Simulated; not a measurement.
Input file for the program: R-RI-MP2/aug-cc-pVTZ on C2H3N (SMILES CC#N) with ghost functions, monomers drawn apart or pushed together. Files ending in .json are basis or fitting sets from the Basis Set Exchange.

Input:
```yaml
crystal:
  periodic: [false, false, false]
  atoms:
    - {symbol: C, position_ang: [-0.29336823, -0.54076335, 6.19099473]}
    - {symbol: C, position_ang: [0.87472231, 0.28352474, 5.93614430]}
    - {symbol: N, position_ang: [1.79238209, 0.93368036, 5.69647169]}
    - {symbol: H, position_ang: [-1.00510993, -0.00307481, 6.81751814]}
    - {symbol: H, position_ang: [-0.76863692, -0.78873056, 5.24032470]}
    - {symbol: H, position_ang: [-0.00194298, -1.46187238, 6.69583697]}
basis:
  gaussian:
    orbitals: aug-cc-pVTZ
    fitting: {mean_field: def2-universal-JKFIT, correlation: aug-cc-pVTZ-RIFIT.json}
    ghost_atoms:
      - {symbol: C, position_ang: [0.33629930, 0.29153299, 0.28050844]}
      - {symbol: N, position_ang: [-0.60582657, -0.34621066, 0.13864775]}
      - {symbol: H, position_ang: [1.21049486, 0.88082344, 0.45005079]}
magnetization: {spin_polarized: false}
correlation: {method: mp2, electrons: outside_noble_gas}
scf: {lower_state_search: off}
```

Problem. Give the final energy of this run.

Solution. -132.4972 hartree.
